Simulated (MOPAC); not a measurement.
# C3H4FN (SMILES [H]/N=C(\F)C=C): MNDOD

Aim: the vertical ionisation energy of C3H4FN at MNDOD, from 2 runs. 

The results are computed with MOPAC 23.2.5.

4 further runs of the same task are left out: 1 that didn't finish, 3 set aside as unsound or not needed.

**1. The system as given**

C3H4FN has 9 atoms, charge 0, and is taken as a singlet. As SMILES, `[H]/N=C(\F)C=C`. Geometry: optimised at MNDOD. This is one conformer, not always the lowest.

Bond lengths: C1–C2 1.343 Å, C2–C3 1.487 Å, C3–N4 1.297 Å, C3–F5 1.332 Å, C1–H6 1.090 Å, C1–H7 1.089 Å, C2–H8 1.096 Å, N4–H9 1.004 Å. Angles: C1–C2–C3 127.2°, C2–C3–N4 120.5°, C2–C3–F5 118.7°, N4–C3–F5 120.8°, C1–C2–H8 119.2°, C3–C2–H8 113.5°, C2–C1–H6 121.4°, C2–C1–H7 125.2°, C3–N4–H9 116.3°, H6–C1–H7 113.4°.

**2. The harmonic vibrations at MNDOD**

The input, mol.mop:

```
MNDOD FORCE THERMO(298,398,100) AUX(PRECISION=9) THREADS=1
frequencies of C3H4FN

C     -0.020836 1     0.109486 1    -1.642215 1
C      0.141486 1    -0.480206 1    -0.446056 1
C     -0.033255 1     0.140000 1     0.894221 1
N      0.144252 1    -0.559234 1     1.971994 1
F     -0.374727 1     1.425349 1     0.964269 1
H      0.132806 1    -0.438627 1    -2.571995 1
H     -0.309308 1     1.147974 1    -1.795736 1
H      0.434456 1    -1.535251 1    -0.405302 1
H      0.010049 1    -0.077654 1     2.842559 1
```

Run with:

```
$ mopac mol.mop
```

mol.out:

```text
MOPAC v23.2.5
MNDOD CALCULATION RESULTS
[...]
           Empirical Formula: C3 H4 N F  =     9 atoms
      MOLECULAR POINT GROUP   :   Cs
[...]
 DIPOLE           X         Y         Z       TOTAL
 POINT-CHG.    -1.191    -1.527     0.005     1.937
 HYBRID        -0.280     1.025    -0.011     1.062
 SUM           -1.471    -0.503    -0.006     1.555
          GRADIENT NORM =   0.01759
[...]
          ZERO POINT ENERGY      44.467 KCAL/MOL
[...]
 FREQUENCY            47.98         C 1 -- C 2         +43.2% (908.0%)      0.0%
[...]
 FREQUENCY           291.53         C 1 -- C 2         +28.8% (230.0%)      0.0%
[...]
 FREQUENCY          3370.79         C 2 -- H 8         +80.7% ( 91.2%)    100.0%
[...]
 FREQUENCY          3397.34         C 1 -- H 6         +52.1% ( 73.6%)     98.6%
[...]
 FREQUENCY          3428.18         C 1 -- H 7         +60.1% ( 76.8%)     97.4%
[...]
 FREQUENCY          3569.83         N 4 -- H 9         +99.3% (100.0%)     99.8%
[...]
   TEMP. (K)   PARTITION FUNCTION   H.O.F.    ENTHALPY  HEAT CAPACITY ENTROPY
                                   KCAL/MOL   CAL/MOLE    CAL/K/MOL  CAL/K/MOL
 298.00  VIB.     0.8831D+01                  1370.3746    10.1705     8.9274
         ROT.     0.7840D+05                   888.3052     2.9809    25.3764
         INT.     0.6923D+06                  2258.6798    13.1514    34.3038
         TRA.     0.6039D+27                  1480.5087     4.9681    38.7805
         TOT.                      -17.087    3739.1885    18.1195    73.0843
 298.00  VIB.     0.8831D+01                  1370.3746    10.1705     8.9274
         ROT.     0.7840D+05                   888.3052     2.9809    25.3764
[...]
           FORCE CONSTANT IN CARTESIAN COORDINATES (Millidynes/A)
    ATOM   CHEMICAL       X               Y               Z
   NUMBER   SYMBOL  FORCE CONSTANT  FORCE CONSTANT  FORCE CONSTANT
      1       C       14.931247        9.887733        2.342381
      2       C       15.196212        9.959601        2.438134
      3       C       17.099264       13.645531        2.771508
      4       N       15.175211        7.282465        1.060788
      5       F        3.231854        9.948535        0.339439
      6       H        2.418243        4.852294        0.384554
      7       H        2.751513        4.554879        0.385804
      8       H        2.291157        5.046618        0.393763
      9       H        3.070025        4.967993        0.416714
[...]
 * JOB ENDED NORMALLY *
[...]
```

Wall time 0.14 s (1 thread of Arm Neoverse N1, shared host).

**3. The doublet cation: the energy at MNDOD**

The input, calc.mop:

```
MNDOD CHARGE=1 DISP 1SCF DOUBLET UHF AUX(PRECISION=9) THREADS=1
C3H4FN energy

C -0.020836 1 0.109486 1 -1.642215 1
C 0.141486 1 -0.480206 1 -0.446056 1
C -0.033255 1 0.140000 1 0.894221 1
N 0.144252 1 -0.559234 1 1.971994 1
F -0.374727 1 1.425349 1 0.964269 1
H 0.132806 1 -0.438627 1 -2.571995 1
H -0.309308 1 1.147974 1 -1.795736 1
H 0.434456 1 -1.535251 1 -0.405302 1
H 0.010049 1 -0.077654 1 2.842559 1
```

Run with:

```
$ mopac calc.mop
```

calc.out:

```text
MOPAC v23.2.5
MNDOD CALCULATION RESULTS
[...]
           Empirical Formula: C3 H4 N F  =     9 atoms
      MOLECULAR POINT GROUP   :   Cs
[...]
     SCF FIELD WAS ACHIEVED
[...]
                              SUM =        213.82150 KCAL/MOL = FINAL HEAT OF FORMATION
          TOTAL ENERGY            =      -1116.09238 EV
          ELECTRONIC ENERGY       =      -3135.01151 EV
          CORE-CORE REPULSION     =       2018.91914 EV
          COSMO AREA              =        108.89 SQUARE ANGSTROMS
          COSMO VOLUME            =         92.76 CUBIC ANGSTROMS
          IONIZATION POTENTIAL    =         17.478679 EV
          ALPHA SOMO LUMO (EV)    =        -17.782 -7.409
          BETA  SOMO LUMO (EV)    =        -17.479 -9.612
          NO. OF ALPHA ELECTRONS  =         14
          NO. OF BETA  ELECTRONS  =         13
          MOLECULAR WEIGHT        =         73.0697         POINT GROUP:  Cs
[...]
                             CARTESIAN COORDINATES
   1    C       -0.020836000     0.109486000    -1.642215000
   2    C        0.141486000    -0.480206000    -0.446056000
   3    C       -0.033255000     0.140000000     0.894221000
   4    N        0.144252000    -0.559234000     1.971994000
   5    F       -0.374727000     1.425349000     0.964269000
   6    H        0.132806000    -0.438627000    -2.571995000
   7    H       -0.309308000     1.147974000    -1.795736000
   8    H        0.434456000    -1.535251000    -0.405302000
   9    H        0.010049000    -0.077654000     2.842559000
           Empirical Formula: C3 H4 N F  =     9 atoms
      MOLECULAR POINT GROUP   :   Cs
[...]
              NET ATOMIC CHARGES AND DIPOLE CONTRIBUTIONS
  ATOM NO.   TYPE          CHARGE      No. of ELECS.   s-Pop       p-Pop
    1          C           0.272981        3.7270     1.26495     2.46207
    2          C           0.094149        3.9059     1.23386     2.67199
    3          C           0.255102        3.7449     1.19692     2.54798
    4          N          -0.050488        5.0505     1.72903     3.32145
    5          F          -0.152368        7.1524     1.88656     5.26580
    6          H           0.121954        0.8780     0.87805
    7          H           0.121582        0.8784     0.87842
    8          H           0.148303        0.8517     0.85170
    9          H           0.188784        0.8112     0.81122
 DIPOLE           X         Y         Z       TOTAL
 POINT-CHG.     0.699    -2.583    -4.659     5.373
 HYBRID        -0.255     0.955     0.198     1.008
 SUM            0.445    -1.628    -4.461     4.769
[...]
                    (S**2)  =    0.876292
[...]
 * JOB ENDED NORMALLY *
[...]
```

Wall time 0.04 s (1 thread of Arm Neoverse N1, shared host).

**4. Outcome**

At MNDOD:

```
                                          quantity           value
                   run 2, MNDOD: heat of formation  -17.1 kcal/mol
          run 2, MNDOD: lowest harmonic wavenumber         48 cm⁻¹
         run 2, MNDOD: highest harmonic wavenumber       3570 cm⁻¹
                   run 2, MNDOD: zero-point energy    186.1 kJ/mol
                      doublet cation: total energy    -41.01564 Eh
        doublet cation: HOMO energy (over α and β)       -17.48 eV
        doublet cation: LUMO energy (over α and β)        -9.61 eV
                 doublet cation: heat of formation  213.8 kcal/mol
                              doublet cation: ⟨S²⟩           0.876
vertical ionisation energy (to the doublet cation)       10.013 eV
```

What this shows: The vertical ionisation energy comes to 10.01 eV (966 kJ/mol). All 21 modes (run 2, MNDOD) are real, so the shape is a minimum at this level. ⟨S²⟩ (doublet cation) is 0.88 where a pure doublet has 0.75: the reference is spin-contaminated.
